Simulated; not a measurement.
Species: CH2Cl2, SMILES `ClCCl` (charge 0, multiplicity 1).

Problem. Give a relaxed geometry from the program with PBE0-D4/def2-TZVP.

Solution. CH2Cl2 has a single conformer, a distorted tetrahedron about carbon; this is the end point of the relaxation.
Z-matrix (Å, degrees):
```
C
H 1 1.0857
H 1 1.0857 2 111.44
Cl 1 1.7623 2 108.14 3 118.72
Cl 1 1.7623 2 108.14 3 -118.72
```
